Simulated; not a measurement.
The molecule AlCl, closed-shell singlet (the spin of the measured ground state).

D_e counts from the fitted minimum to each atom's lowest state at the same level, without counterpoise. The singlet is restricted.

Frozen-core correlation. CBS: X⁻³ extrapolation of the correlation energy, Hartree–Fock from the larger set.

Codes used: unnamed code (Gaussian orbitals). Each number belongs to the level named beside it.

PBE/def2-TZVPP gives 121.19 kcal/mol for the bond energy D_e.

Question: Predict the shift from PBE, with its sign, for: r2SCAN/def2-TZVPP, PBE0/def2-TZVPP, wB97M-V/def2-TZVPP, B2PLYP/def2-TZVPP, CCSD(T)/CBS(aug-cc-pV(T+d)Z, aug-cc-pV(Q+d)Z).

Answer: r2SCAN/def2-TZVPP -0.67; PBE0/def2-TZVPP -2.13; wB97M-V/def2-TZVPP 3.62; B2PLYP/def2-TZVPP -2.33; CCSD(T)/CBS(aug-cc-pV(T+d)Z, aug-cc-pV(Q+d)Z) 1.60 kcal/mol. 2 of 5 lie above PBE; the widest gap is to wB97M-V/def2-TZVPP.

The program is a first-principles code.
